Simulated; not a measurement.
Solid ammonia, treated with r²SCAN-D4 (plane waves, PAW).

Run with plane-wave cutoff 560 eV, 8×8×8 k mesh, Fermi–Dirac smearing 0.01 eV, scalar-relativistic PAW data made under PBE.

Cell (relaxed at this level):

```xyz
16
Lattice="4.9329 0.0000 0.0000 0.0000 4.9329 0.0000 0.0000 0.0000 4.9329" Properties=species:S:1:pos:R:3 pbc="T T T"
H      3.5905     3.0200     0.5791
H      1.1241     4.3793     4.3538
H      3.0455     3.8088     1.9129
H      0.5536     1.8874     1.3424
H      0.5791     3.5905     3.0200
H      4.3538     1.1241     4.3793
H      1.8874     1.3424     0.5536
H      1.9129     3.0455     3.8088
H      3.0200     0.5791     3.5905
H      4.3793     4.3538     1.1241
H      1.3424     0.5536     1.8874
H      3.8088     1.9129     3.0455
N      3.8846     3.5147     1.4182
N      1.4182     3.8846     3.5147
N      1.0483     1.0483     1.0483
N      3.5147     1.4182     3.8846
```

**Question.** What does this level give for the bulk modulus B0 and band gap?

**Answer.** 
* **bulk modulus B0**: 9.01 GPa
* **band gap**: 5.08 eV (direct)

Note: the bulk modulus comes from volumes at which shape and atoms were relaxed.

Computed values are for the static lattice.

Cost on a shared machine: roughly 20 core-minutes.

The program is a quantum-chemistry and plane-wave code.
